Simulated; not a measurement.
Nudged elastic band run: Al2H4

Input file:

```yaml
crystal:
  periodic: [false, false, false]
  atoms:
    - { symbol: Al, position_ang: [-0.673137, -1.114101, -0.124334] }
    - { symbol: Al, position_ang: [0.687449, 1.092585, 0.10937] }
    - { symbol: H, position_ang: [-2.250874, -1.117657, -0.444319] }
    - { symbol: H, position_ang: [0.007065, -2.564244, 0.039307] }
    - { symbol: H, position_ang: [1.404653, 1.796597, -1.148603] }
    - { symbol: H, position_ang: [0.866943, 1.84292, 1.52228] }
basis:
  gaussian: { orbitals: "6-31G*" }
hamiltonian:
  xc: blyp
neb:
  order_check: false
  images: 7
  f_tol: 0.2
  max_iterations: 60
  initial_path: idpp
  final_atoms:
    - { symbol: Al, position_ang: [-0.67300059, -1.11469429, -0.12534021] }
    - { symbol: Al, position_ang: [0.68731884, 1.09299259, 0.11072208] }
    - { symbol: H, position_ang: [-0.87930537, -1.84993943, -1.54233969] }
    - { symbol: H, position_ang: [-1.36640277, -1.83347207, 1.13714397] }
    - { symbol: H, position_ang: [0.00252396, 2.54331892, -0.02598417] }
    - { symbol: H, position_ang: [2.27096493, 1.09789429, 0.39949902] }
```

Launched with:

```bash
$ dft run input.yaml --threads 1 --pin off --max-ram 2048MiB --backend cpu --events-out ev --progress --plain --runs-dir out
```

Output, in part (warnings, iteration lines, the closing report on the highest movable image, with atoms numbered from 0):

```
NEB end point (image 0): max|allowed force component| = 1.069e-2 eV/Å (the criterion of neb.relax_end_points is 4.000e-2)
NEB end point (image 8): max|allowed force component| = 1.246e-2 eV/Å (the criterion of neb.relax_end_points is 4.000e-2)
NEB iter   1: max|band force component| = 6.864e-1 eV/Å  barrier→ = 0.1410 eV  barrier← = 0.1410 eV  Δτ_max = 0.1401 Å  (193 SCF iters)
NEB iter   2: max|band force component| = 2.404e-1 eV/Å  barrier→ = 0.1115 eV  barrier← = 0.1115 eV  CI = image 4  Δτ_max = 0.0680 Å  (151 SCF iters)
NEB iter   3: max|band force component| = 1.488e-2 eV/Å  barrier→ = 0.0900 eV  barrier← = 0.0901 eV  CI = image 4  Δτ_max = 0.0000 Å  (309 SCF iters)
Total energy: -13256.45753675 eV, -487.1658289258 hartree
Atom 0 at    -0.682196    -1.128491    -0.127191 Å, force    -0.007453    -0.011906    -0.001238 eV/Å
Atom 1 at     0.696156     1.107072     0.111783 Å, force     0.007996     0.012716     0.001307 eV/Å
Atom 2 at    -1.739202    -1.366590    -1.316308 Å, force     0.007238     0.010664     0.001929 eV/Å
Atom 3 at    -0.526481    -2.352022     0.905624 Å, force     0.006442     0.011514     0.000354 eV/Å
Atom 4 at     0.540462     2.330733    -0.920922 Å, force    -0.006722    -0.011876    -0.000407 eV/Å
Atom 5 at     1.753360     1.345398     1.300715 Å, force    -0.007501    -0.011113    -0.001945 eV/Å
Dipole moment:    -0.000110    -0.000171     0.000001 e Å
```

The forces met the threshold. The threshold of 0.2 eV/Å is loose, so the images may lie well off the minimum-energy path. Another band between the same ends (7 images) ends at a top of the same energy, where a vibrational analysis finds 1 clearly imaginary mode.

Final band (atoms are numbered from 1 in the order of the input):

```csv
image,path coordinate (Å),energy (eV),dihedral H4–Al1–Al2–H6 (°)
0,0.00,0.000,-90
1,0.53,0.013,-67
2,1.06,0.044,-45
3,1.60,0.077,-22
4,2.13,0.090,0
5,2.66,0.077,22
6,3.19,0.044,45
7,3.73,0.013,67
8,4.26,0.000,90
```

Run time: 58 s on 1 thread of Intel(R) Xeon(R) Processor @ 2.50GHz (Skylake/Cascade Lake) (shared host), peak memory 0.11 GiB.
